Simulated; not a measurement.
Job for the program: R-SVWN5/def2-TZVPPD on C2H4 (SMILES C=C). Files ending in .json are basis or fitting sets from the Basis Set Exchange.

Input:
```yaml
crystal:
  periodic: [false, false, false]
  atoms:
    - {symbol: C, position_ang: [-0.24146185, 0.69802587, 4.25289228]}
    - {symbol: C, position_ang: [0.08124470, -0.58591553, 4.30494572]}
    - {symbol: H, position_ang: [-0.34138037, 1.22423195, 3.31133111]}
    - {symbol: H, position_ang: [-0.41927281, 1.27647813, 5.15146124]}
    - {symbol: H, position_ang: [0.18037240, -1.10947692, 5.24818696]}
    - {symbol: H, position_ang: [0.25949804, -1.16705123, 3.40831542]}
basis:
  gaussian:
    orbitals: def2-TZVPPD.json
hamiltonian:
  xc: {name: SVWN5}
scf: {lower_state_search: off}
```

The head of its log:

```
WARN dft: RAYON_NUM_THREADS=2 ignored (pool sized by the plan → 2); use --threads N
Functional definition: SVWN5
these checks for a lower state are left out or cut short: stability, starts, cluster_reference, orbital_swaps, neighbouring_geometries, increment
integrals: 0.03 GiB planned
584 factors; their error is unknown
mean field: 0.36 GiB planned
mean field evaluation 1: about -2109.8943 eV, gradient 6.0e1 eV
mean field evaluation 2: about -2097.8250 eV, gradient 8.7e1 eV
```

Task: What total energy does the run end on?

Result: -77.8562 hartree.
